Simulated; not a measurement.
A made-up structure of C2H4NS (charge +1), singlet:

C1  (-0.427, 0.890, -0.153)
N2  (0.878, -1.141, 0.091)
C3  (-0.214, -0.520, 0.238)
S4  (2.408, -1.982, -0.125)
H5  (-1.224, 0.924, -0.895)
H6  (-0.702, 1.455, 0.736)
H7  (0.496, 1.280, -0.575)
H8  (-1.027, -1.046, 0.669)
(Å)

It is relaxed with PBE-D4/def2-SVP and then PBE0-D4/def2-TZVP. Atoms count as bonded within 1.22 times the sum of their covalent radii (H–H: 0.88 Å). The end point is not checked to be a true minimum.

(1) Does its bonding change? (Judge from chemistry; the calculation decides.)

## Answers

(1) By the calculation: No: no bond forms or breaks.

Where it ends: The first stage lowers the energy by 1.05 eV in 9 steps. It ends as C₂H₄NS ([CH3][CH][N][S]), total charge +1:
| atom | x (Å) | y (Å) | z (Å) |
| --- | --- | --- | --- |
| C1 | -0.3821 | 0.8772 | -0.1633 |
| N2 | 0.9069 | -1.1530 | 0.0851 |
| C3 | -0.1735 | -0.5423 | 0.2324 |
| S4 | 2.2056 | -1.8683 | -0.0980 |
| H5 | -1.2053 | 0.9132 | -0.8831 |
| H6 | -0.6929 | 1.4366 | 0.7242 |
| H7 | 0.5146 | 1.3179 | -0.5928 |
| H8 | -0.9856 | -1.1224 | 0.6816 |

Labels in which every atom is bracketed show which atoms are joined, not bond orders.

For scale, one of the runs: PBE0-D4/def2-TZVP relaxation, 154 basis functions, launched by `dft run in.yaml --threads 2 --pin off --events-out ev --progress --plain --max-ram 4352MiB`. The run took about 34 s on 2 CPU threads of an Arm Neoverse N1 (shared host).
